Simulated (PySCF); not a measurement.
# H3P+···C3H3: magnetic exchange

What do calculations give for the magnetic exchange of H3P+···C3H3?

Computed with PySCF 2.14.0 and routines of our own; the level stands in each step. Atoms count from 0.

### 1 The system as given

10 atoms, charge 1, high-spin multiplicity 3; geometry from: GFN2-xTB fragments, placed rigidly.

The system (radical pair): H3P+···C3H3. The radical centres are 2.31 Å apart, edge to face; the spin sites are atoms 0, 1, 2, 3 (1 unpaired) and atoms 4, 5, 6, 7, 8, 9 (1 unpaired).

### 2 Magnetic exchange: CASSCF and SC-NEVPT2/def2-SVP (2,2)

Job settings and geometry (Å):

```
{"job": {"kind": "cas", "basis": "def2-SVP", "active": "magnetic", "zfs": true}, "charge": 1, "high_spin_multiplicity": 3, "spin_sites": [[[0, 1, 2, 3], 1], [[4, 5, 6, 7, 8, 9], 1]]}
P     -0.420000    -0.000100    -1.858800
H     -1.548400    -0.729600    -2.203900
H      0.776400    -0.611700    -2.203900
H     -0.488100     1.341800    -2.203900
C      0.280000    -0.000100     0.337200
C      0.280300    -0.000700     1.689000
C      0.280200    -0.000100     2.908300
H     -0.521100     0.462600    -0.210100
H      1.081000    -0.462300    -0.210600
H      0.279900     0.000200     3.956600
```

Level: CASSCF and SC-NEVPT2/def2-SVP spin states, gas phase.

Started as:

```bash
$ OMP_NUM_THREADS=1 python exch_run.py task.json out
```

One launch serves the whole session: the jobs run in the order shown.

What it wrote:

```text
start orbitals: natural orbitals of the high-spin HF determinant (converged)
active space: 2 electrons in 2 orbitals, 18 closed; orbitals optimised for multiplicities 3 1
macro   0  E = -457.1170698122  dE =  0.000e+00  |g| = 1.163e-01
macro   1  E = -457.1206598159  dE = -3.590e-03  |g| = 4.314e-02
macro   2  E = -457.1215432609  dE = -8.834e-04  |g| = 2.562e-02
macro   3  E = -457.1217494711  dE = -2.062e-04  |g| = 1.735e-02
macro   4  E = -457.1219412039  dE = -1.917e-04  |g| = 1.173e-02
macro   5  E = -457.1220644187  dE = -1.232e-04  |g| = 1.149e-02
macro   6  E = -457.1221533388  dE = -8.892e-05  |g| = 9.422e-03
macro   7  E = -457.1222018072  dE = -4.847e-05  |g| = 6.322e-03
macro   8  E = -457.1222160108  dE = -1.420e-05  |g| = 2.999e-03
macro   9  E = -457.1222196433  dE = -3.632e-06  |g| = 1.337e-03
macro  10  E = -457.1222202600  dE = -6.167e-07  |g| = 5.973e-04
macro  11  E = -457.1222203900  dE = -1.300e-07  |g| = 2.339e-04
macro  12  E = -457.1222204127  dE = -2.269e-08  |g| = 1.198e-04
CASSCF converged, mean energy = -457.1222204127
2S+1 = 3  root 0  E(CAS) = -457.12120083  E(NEVPT2) = -457.63131117  occupations 1.000 1.000
2S+1 = 1  root 0  E(CAS) = -457.12323999  E(NEVPT2) = -457.63585483  occupations 1.531 0.469
2S+1 = 1  root 1  E(CAS) = -456.98517194  E(NEVPT2) = -457.56982018  occupations 1.929 0.071
2S+1 = 1  root 2  E(CAS) = -456.89826055  E(NEVPT2) = -457.54159613  occupations 1.976 0.024
D(spin-spin) = 0.1445 cm-1, E/D = 0.219
D(spin-orbit) = -0.0013 cm-1, D(total) = 0.1437 cm-1, E/D = 0.222
```

Wall time 2.5 s (1 thread of Arm Neoverse V1, shared host).

Key values:

| quantity | value |
| --- | --- |
| J (CASSCF) | -224 cm⁻¹ |
| J (NEVPT2) | -499 cm⁻¹ |
| low less high spin (NEVPT2) | -2.9 kcal/mol |
| diradical index y0 | 0.47 |
| zero-field D | 0.144 cm⁻¹ |

Mulliken spin populations of the high-spin state:

| atom | value (e) |
| --- | --- |
| P0 | 0.86 |
| H1 | 0.03 |
| H2 | 0.01 |
| H3 | 0.01 |
| C4 | 0.79 |
| C5 | 0.04 |
| C6 | 0.24 |
| H7 | 0.02 |
| H8 | 0.01 |
| H9 | 0.00 |

Orbitals, density, ELF and potential are computed afterwards from the orbital file.

The spin density lies nearest to C4 29 %; P0 24 %; H7 12 %; C6 11 %.

### 3 Magnetic exchange: HF/def2-SVP

Settings changed since step 2:

```diff
@@ -1,2 +1,2 @@
-{"job": {"kind": "cas", "basis": "def2-SVP", "active": "magnetic", "zfs": true}, "charge": 1, "high_spin_multiplicity": 3, "spin_sites": [[[0, 1, 2, 3], 1], [[4, 5, 6, 7, 8, 9], 1]]}
+{"job": {"kind": "bs", "xc": "HF", "basis": "def2-SVP", "rks": true}, "charge": 1, "high_spin_multiplicity": 3, "spin_sites": [[[0, 1, 2, 3], 1], [[4, 5, 6, 7, 8, 9], 1]]}
 P     -0.420000    -0.000100    -1.858800
```

Method: HF/def2-SVP high-spin, broken-symmetry and restricted single points, gas phase.

What it wrote:

```text
high-spin state, multiplicity 3
final grid: 77784 points
cycle   1  E = -457.0184169448  dE =  1.080e+00  |g| = 3.519e-01  |ddm| = 2.455e+00
cycle   2  E = -457.1217611840  dE = -1.033e-01  |g| = 1.428e-01  |ddm| = 8.190e-01
cycle   3  E = -457.1368036923  dE = -1.504e-02  |g| = 7.091e-02  |ddm| = 2.536e-01
cycle   4  E = -457.1419677284  dE = -5.164e-03  |g| = 3.294e-02  |ddm| = 1.248e-01
cycle   5  E = -457.1437978465  dE = -1.830e-03  |g| = 2.111e-02  |ddm| = 6.552e-02
cycle   6  E = -457.1450608252  dE = -1.263e-03  |g| = 1.374e-02  |ddm| = 5.885e-02
cycle   7  E = -457.1458014430  dE = -7.406e-04  |g| = 9.755e-03  |ddm| = 4.894e-02
cycle   8  E = -457.1463266761  dE = -5.252e-04  |g| = 7.401e-03  |ddm| = 4.409e-02
cycle   9  E = -457.1468606279  dE = -5.340e-04  |g| = 3.661e-03  |ddm| = 6.930e-02
cycle  10  E = -457.1469680460  dE = -1.074e-04  |g| = 1.324e-03  |ddm| = 3.454e-02
cycle  11  E = -457.1469760002  dE = -7.954e-06  |g| = 5.670e-04  |ddm| = 7.199e-03
cycle  12  E = -457.1469772959  dE = -1.296e-06  |g| = 2.096e-04  |ddm| = 3.142e-03
cycle  13  E = -457.1469774351  dE = -1.391e-07  |g| = 7.833e-05  |ddm| = 8.996e-04
cycle  14  E = -457.1469774474  dE = -1.237e-08  |g| = 4.268e-05  |ddm| = 2.219e-04
cycle  15  E = -457.1469774509  dE = -3.427e-09  |g| = 2.534e-05  |ddm| = 1.011e-04
converged SCF energy = -457.1469774509

broken-symmetry state, M_S = 0, start: spins of the second site flipped
final grid: 77784 points
cycle   1  E = -457.1315524866  dE = -1.942e-02  |g| = 5.541e-02  |ddm| = 2.383e-01
cycle   2  E = -457.1369427119  dE = -5.390e-03  |g| = 3.402e-02  |ddm| = 1.233e-01
cycle   3  E = -457.1402443064  dE = -3.302e-03  |g| = 1.744e-02  |ddm| = 1.228e-01
cycle   4  E = -457.1410646277  dE = -8.203e-04  |g| = 1.236e-02  |ddm| = 4.935e-02
cycle   5  E = -457.1415817166  dE = -5.171e-04  |g| = 8.545e-03  |ddm| = 4.074e-02
cycle   6  E = -457.1418681634  dE = -2.864e-04  |g| = 7.170e-03  |ddm| = 2.645e-02
cycle   7  E = -457.1423073950  dE = -4.392e-04  |g| = 5.031e-03  |ddm| = 5.062e-02
cycle   8  E = -457.1425875164  dE = -2.801e-04  |g| = 2.859e-03  |ddm| = 5.224e-02
cycle   9  E = -457.1426588523  dE = -7.134e-05  |g| = 1.293e-03  |ddm| = 2.879e-02
cycle  10  E = -457.1426678709  dE = -9.019e-06  |g| = 5.960e-04  |ddm| = 8.666e-03
cycle  11  E = -457.1426695477  dE = -1.677e-06  |g| = 1.935e-04  |ddm| = 4.413e-03
cycle  12  E = -457.1426696562  dE = -1.085e-07  |g| = 9.931e-05  |ddm| = 6.956e-04
cycle  13  E = -457.1426696934  dE = -3.720e-08  |g| = 4.413e-05  |ddm| = 5.587e-04
cycle  14  E = -457.1426697009  dE = -7.495e-09  |g| = 2.110e-05  |ddm| = 2.281e-04
converged SCF energy = -457.1426697009

<S^2> high spin = 2.2534, broken symmetry = 1.1522
E(HS) - E(BS) = -945.44 cm-1
J_noodleman = 945.44 cm-1
J_unprojected = 472.72 cm-1
J_yamaguchi = 858.56 cm-1

restricted closed-shell singlet
final grid: 77784 points
cycle   1  E = -457.0823751232  dE = -2.216e-02  |g| = 1.323e-01  |ddm| = 7.046e-01
cycle   2  E = -457.0881782801  dE = -5.803e-03  |g| = 7.631e-02  |ddm| = 3.334e-01
cycle   3  E = -457.0903263096  dE = -2.148e-03  |g| = 1.869e-02  |ddm| = 1.246e-01
cycle   4  E = -457.0907856412  dE = -4.593e-04  |g| = 8.486e-03  |ddm| = 7.642e-02
cycle   5  E = -457.0908457769  dE = -6.014e-05  |g| = 4.133e-03  |ddm| = 2.000e-02
cycle   6  E = -457.0908714134  dE = -2.564e-05  |g| = 2.291e-03  |ddm| = 1.336e-02
cycle   7  E = -457.0908818693  dE = -1.046e-05  |g| = 1.286e-03  |ddm| = 8.754e-03
cycle   8  E = -457.0908862268  dE = -4.357e-06  |g| = 5.102e-04  |ddm| = 7.034e-03
cycle   9  E = -457.0908869132  dE = -6.864e-07  |g| = 2.407e-04  |ddm| = 2.919e-03
cycle  10  E = -457.0908870331  dE = -1.199e-07  |g| = 1.637e-04  |ddm| = 1.037e-03
cycle  11  E = -457.0908871214  dE = -8.838e-08  |g| = 8.150e-05  |ddm| = 1.419e-03
cycle  12  E = -457.0908871443  dE = -2.287e-08  |g| = 2.749e-05  |ddm| = 1.020e-03
cycle  13  E = -457.0908871467  dE = -2.378e-09  |g| = 1.804e-05  |ddm| = 3.130e-04
converged SCF energy = -457.0908871467
```

Wall time 1.6 s (1 thread of Arm Neoverse V1, shared host).

The high-spin determinant is itself spin-contaminated (⟨S²⟩ 2.25 against 2.00), which the projection doesn't allow for.

From this job:

| quantity | value |
| --- | --- |
| J (Yamaguchi) | 859 cm⁻¹ |
| low less high spin, projected | 5.5 kcal/mol |
| closed shell less high spin (no spin gap: the broken-symmetry state lies far lower) | 35.2 kcal/mol |

### 4 Magnetic exchange: M06-2X/def2-SVP

Settings changed since step 3:

```diff
@@ -1,2 +1,2 @@
-{"job": {"kind": "bs", "xc": "HF", "basis": "def2-SVP", "rks": true}, "charge": 1, "high_spin_multiplicity": 3, "spin_sites": [[[0, 1, 2, 3], 1], [[4, 5, 6, 7, 8, 9], 1]]}
+{"job": {"kind": "bs", "xc": "M06-2X", "grid": 2, "basis": "def2-SVP", "rks": true}, "charge": 1, "high_spin_multiplicity": 3, "spin_sites": [[[0, 1, 2, 3], 1], [[4, 5, 6, 7, 8, 9], 1]]}
 P     -0.420000    -0.000100    -1.858800
```

Method: M06-2X/def2-SVP high-spin, broken-symmetry and restricted single points, gas phase.

What it wrote:

```text
high-spin state, multiplicity 3
final grid: 77784 points
cycle   1  E = -458.4542997013  dE = -2.034e-02  |g| = 4.758e-02  |ddm| = 5.496e-01
cycle   2  E = -458.4578391941  dE = -3.539e-03  |g| = 2.929e-02  |ddm| = 1.175e-01
cycle   3  E = -458.4588515240  dE = -1.012e-03  |g| = 2.294e-02  |ddm| = 5.417e-02
cycle   4  E = -458.4596044166  dE = -7.529e-04  |g| = 1.198e-02  |ddm| = 4.973e-02
cycle   5  E = -458.4598466929  dE = -2.423e-04  |g| = 3.079e-03  |ddm| = 3.138e-02
cycle   6  E = -458.4598812126  dE = -3.452e-05  |g| = 1.298e-03  |ddm| = 1.375e-02
cycle   7  E = -458.4598849669  dE = -3.754e-06  |g| = 5.195e-04  |ddm| = 4.278e-03
cycle   8  E = -458.4598857681  dE = -8.012e-07  |g| = 2.169e-04  |ddm| = 2.120e-03
cycle   9  E = -458.4598859019  dE = -1.338e-07  |g| = 1.617e-04  |ddm| = 7.579e-04
cycle  10  E = -458.4598859484  dE = -4.653e-08  |g| = 6.500e-05  |ddm| = 4.268e-04
cycle  11  E = -458.4598859687  dE = -2.026e-08  |g| = 3.338e-05  |ddm| = 3.077e-04
cycle  12  E = -458.4598859734  dE = -4.708e-09  |g| = 1.022e-05  |ddm| = 1.895e-04
converged SCF energy = -458.4598859734

broken-symmetry state, M_S = 0, start: spins of the second site flipped
final grid: 77784 points
cycle   1  E = -458.4590272538  dE = -8.597e-03  |g| = 2.442e-02  |ddm| = 2.292e-01
cycle   2  E = -458.4612962175  dE = -2.269e-03  |g| = 1.278e-02  |ddm| = 1.136e-01
cycle   3  E = -458.4623833067  dE = -1.087e-03  |g| = 8.802e-03  |ddm| = 1.067e-01
cycle   4  E = -458.4625662424  dE = -1.829e-04  |g| = 4.953e-03  |ddm| = 3.232e-02
cycle   5  E = -458.4626740600  dE = -1.078e-04  |g| = 2.885e-03  |ddm| = 3.158e-02
cycle   6  E = -458.4627150356  dE = -4.098e-05  |g| = 1.474e-03  |ddm| = 2.446e-02
cycle   7  E = -458.4627220765  dE = -7.041e-06  |g| = 5.792e-04  |ddm| = 9.175e-03
cycle   8  E = -458.4627241574  dE = -2.081e-06  |g| = 2.950e-04  |ddm| = 6.268e-03
cycle   9  E = -458.4627244421  dE = -2.847e-07  |g| = 1.332e-04  |ddm| = 1.949e-03
cycle  10  E = -458.4627245122  dE = -7.014e-08  |g| = 5.588e-05  |ddm| = 1.012e-03
cycle  11  E = -458.4627245266  dE = -1.434e-08  |g| = 2.288e-05  |ddm| = 3.292e-04
cycle  12  E = -458.4627245281  dE = -1.553e-09  |g| = 8.796e-06  |ddm| = 1.431e-04
converged SCF energy = -458.4627245281

<S^2> high spin = 2.0314, broken symmetry = 0.8252
E(HS) - E(BS) = 622.99 cm-1
J_noodleman = -622.99 cm-1
J_unprojected = -311.50 cm-1
J_yamaguchi = -516.47 cm-1

restricted closed-shell singlet
final grid: 77784 points
cycle   1  E = -458.3026785026  dE =  1.010e-01  |g| = 6.158e-01  |ddm| = 1.641e+00
cycle   2  E = -458.0909553463  dE =  2.117e-01  |g| = 9.602e-01  |ddm| = 2.456e+00
cycle   3  E = -458.4403865831  dE = -3.494e-01  |g| = 1.772e-01  |ddm| = 1.537e+00
cycle   4  E = -458.4466987401  dE = -6.312e-03  |g| = 9.231e-02  |ddm| = 3.151e-01
cycle   5  E = -458.4492028733  dE = -2.504e-03  |g| = 3.074e-02  |ddm| = 1.068e-01
cycle   6  E = -458.4494805718  dE = -2.777e-04  |g| = 6.797e-03  |ddm| = 3.892e-02
cycle   7  E = -458.4495115815  dE = -3.101e-05  |g| = 1.747e-03  |ddm| = 1.819e-02
cycle   8  E = -458.4495161651  dE = -4.584e-06  |g| = 8.572e-04  |ddm| = 7.126e-03
cycle   9  E = -458.4495170915  dE = -9.264e-07  |g| = 3.792e-04  |ddm| = 3.353e-03
cycle  10  E = -458.4495172726  dE = -1.811e-07  |g| = 1.104e-04  |ddm| = 1.795e-03
cycle  11  E = -458.4495172898  dE = -1.721e-08  |g| = 3.428e-05  |ddm| = 7.104e-04
cycle  12  E = -458.4495172908  dE = -1.046e-09  |g| = 1.022e-05  |ddm| = 1.842e-04
converged SCF energy = -458.4495172908
```

Wall time 23 s (1 thread of Arm Neoverse V1, shared host); peak memory 0.43 GiB.

From this job:

| quantity | value |
| --- | --- |
| J (Yamaguchi) | -516 cm⁻¹ |
| low less high spin, projected | -3.0 kcal/mol |
| closed shell less high spin (no spin gap: the broken-symmetry state lies far lower) | 6.5 kcal/mol |

[end of part 1 of 2]
